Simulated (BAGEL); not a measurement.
# [C3HN2]− (SMILES N#C[CH-]C#N): HF/3-21G (density fitting with qzvpp-jkfit)

What is the vertical singlet–triplet gap of [C3HN2]− at HF/3-21G (density fitting with qzvpp-jkfit)? 

The results are computed with BAGEL 1.2.2.

## (1) Starting point

[C3HN2]− has 6 atoms, charge -1, and is taken as a singlet. As SMILES, `N#C[CH-]C#N`. Geometry: relaxed at GFN2-xTB.

Bond lengths: N1–C2 1.167 Å, C2–C3 1.365 Å, C3–C4 1.366 Å, C4–N5 1.167 Å, C3–H6 1.086 Å. Angles: N1–C2–C3 178.4°, C2–C3–C4 122.9°, C3–C4–N5 178.4°, C2–C3–H6 118.6°, C4–C3–H6 118.5°.

## (2) The energy at HF/3-21G (density fitting with qzvpp-jkfit)

File hf.json:

```json
{ "bagel" : [

{
  "title" : "molecule",
  "basis" : "3-21g",
  "df_basis" : "qzvpp-jkfit",
  "angstrom" : true,
  "geometry" : [
    { "atom" : "N", "xyz" : [    0.976030,   -2.118080,    0.375780 ] },
    { "atom" : "C", "xyz" : [    0.469190,   -1.067360,    0.359240 ] },
    { "atom" : "C", "xyz" : [   -0.129740,    0.159560,    0.377720 ] },
    { "atom" : "C", "xyz" : [   -0.334190,    0.902640,   -0.749590 ] },
    { "atom" : "N", "xyz" : [   -0.521970,    1.560920,   -1.694320 ] },
    { "atom" : "H", "xyz" : [   -0.459320,    0.562320,    1.331180 ] }
  ]
},
{
  "title" : "hf",
  "charge" : -1
},
{
  "title" : "print",
  "file" : "orbitals.molden",
  "orbitals" : true
}

]}
```

On the command line:

```console
$ BAGEL_NUM_THREADS=1 BAGEL hf.json > hf.out
```

Standard output:

```text
* using 1 threads per process

  ===============================================================
  ===============================================================

  *** Geometry ***

  { "atom" : "N", "xyz" : [      1.844429,     -4.002591,      0.710121 ] },
  { "atom" : "C", "xyz" : [      0.886641,     -2.017018,      0.678865 ] },
  { "atom" : "C", "xyz" : [     -0.245173,      0.301525,      0.713787 ] },
  { "atom" : "C", "xyz" : [     -0.631528,      1.705742,     -1.416520 ] },
  { "atom" : "N", "xyz" : [     -0.986380,      2.949711,     -3.201801 ] },
  { "atom" : "H", "xyz" : [     -0.867989,      1.062631,      2.515566 ] },

  Number of auxiliary basis functions:      397

  Since a DF basis is specified, we compute 2- and 3-index integrals:
    o Being stored without compression. Storage requirement is 0.007 GB

  Number of basis functions:       47
  Number of electrons      :       33

    * METHOD: MOLECULE                             0.17

  *** RHF ***

  === Nuclear Repulsion ===
   118.3167406064

      * DIIS with orbital gradients will be used.

  === RHF iteration (3-21g) ===
      0       -221.60885039          0.03290656           0.03
      1       -221.66834536          0.03183439           0.03
      2       -221.81850824          0.00323026           0.03
      3       -221.82190451          0.00120738           0.03
      4       -221.82244298          0.00039058           0.03
      5       -221.82253435          0.00017435           0.03
      6       -221.82255591          0.00007409           0.03
      7       -221.82255968          0.00002537           0.03
      8       -221.82256015          0.00001460           0.03
      9       -221.82256021          0.00000391           0.03
     10       -221.82256021          0.00000094           0.03
     11       -221.82256021          0.00000030           0.03
     12       -221.82256021          0.00000010           0.03
     13       -221.82256021          0.00000003           0.03
     14       -221.82256021          0.00000002           0.03
     15       -221.82256021          0.00000001           0.03
    * SCF iteration converged.

    * Permanent dipole moment:
           (    0.247608,    -0.303495,    -0.718001) a.u.

    * METHOD: HF                                   0.56

    * METHOD: PRINT                                0.01

  ===============================================================
```

Wall time 0.9 s (1 thread of Arm Neoverse N1, shared host); peak memory 0.084 GiB.

## (3) The triplet

File hf.json:

```json
{ "bagel" : [

{
  "title" : "molecule",
  "basis" : "3-21g",
  "df_basis" : "qzvpp-jkfit",
  "angstrom" : "true",
  "geometry" : [
    { "atom" : "N", "xyz" : [       0.976030,      -2.118080,       0.375780 ] },
    { "atom" : "C", "xyz" : [       0.469190,      -1.067360,       0.359240 ] },
    { "atom" : "C", "xyz" : [      -0.129740,       0.159560,       0.377720 ] },
    { "atom" : "C", "xyz" : [      -0.334190,       0.902640,      -0.749590 ] },
    { "atom" : "N", "xyz" : [      -0.521970,       1.560920,      -1.694320 ] },
    { "atom" : "H", "xyz" : [      -0.459320,       0.562320,       1.331180 ] }
  ]
},

{ "title" : "uhf", "charge" : -1, "nopen" : 2 },

{ "title" : "print", "file" : "orbitals.molden", "orbitals" : "true" }

]}
```

On the command line:

```console
$ BAGEL_NUM_THREADS=1 BAGEL hf.json > hf.out
```

Standard output:

```text
* using 1 threads per process

  ===============================================================
  ===============================================================

  *** Geometry ***

  { "atom" : "N", "xyz" : [      1.844429,     -4.002591,      0.710121 ] },
  { "atom" : "C", "xyz" : [      0.886641,     -2.017018,      0.678865 ] },
  { "atom" : "C", "xyz" : [     -0.245173,      0.301525,      0.713787 ] },
  { "atom" : "C", "xyz" : [     -0.631528,      1.705742,     -1.416520 ] },
  { "atom" : "N", "xyz" : [     -0.986380,      2.949711,     -3.201801 ] },
  { "atom" : "H", "xyz" : [     -0.867989,      1.062631,      2.515566 ] },

  Number of auxiliary basis functions:      397

  Since a DF basis is specified, we compute 2- and 3-index integrals:
    o Being stored without compression. Storage requirement is 0.007 GB

  Number of basis functions:       47
  Number of electrons      :       33

    * METHOD: MOLECULE                             0.17

  *** Open-shell HF ***

  === Nuclear Repulsion ===
   118.3167406064

      * DIIS with orbital gradients will be used.

  === UHF iteration (3-21g) ===
      0       -221.42874718          0.06172951           0.06
      1       -221.50062149          0.05895819           0.06
      2       -221.51998853          0.05726299           0.06
      3       -221.65869743          0.00213820           0.06
      4       -221.66399748          0.00109789           0.06
      5       -221.66618251          0.00079553           0.06
      6       -221.66854814          0.00067194           0.06
      7       -221.67076476          0.00042735           0.06
      8       -221.67141551          0.00018639           0.06
      9       -221.67142731          0.00008199           0.06
[... 41 lines of this table left out ...]
     51       -221.67143303          0.00000003           0.06
     52       -221.67143303          0.00000002           0.06
     53       -221.67143303          0.00000001           0.06
     54       -221.67143303          0.00000001           0.06
    * SCF iteration converged.

    * S^2 (UHF) is 2.3414

    * Permanent dipole moment:
           (    0.180412,    -0.214686,    -0.549574) a.u.

    * METHOD: UHF                                  3.19

    * METHOD: PRINT                                0.01

  ===============================================================
```

Run time: 3.6 s. Hardware: 1 thread of Arm Neoverse N1, shared host; peak memory 0.084 GiB.

## (4) What came out

At HF/3-21G (density fitting with qzvpp-jkfit):

```
                                                      quantity          value
                                         singlet: total energy  -221.82256 Eh
                                          singlet: HOMO energy       -2.41 eV
                                          singlet: LUMO energy       10.53 eV
singlet: HOMO–LUMO gap (to an unbound level, set by the basis)       12.94 eV
                                         triplet: total energy  -221.67143 Eh
                                                 triplet: ⟨S²⟩          2.341
              vertical energy of the triplet above the singlet       4.112 eV
```

At this shape the triplet lies 4.11 eV (95 kcal/mol) above the singlet. For an anion a state so high probably lies above electron detachment. ⟨S²⟩ (triplet) is 2.34 where a pure triplet has 2.00: the reference is spin-contaminated.
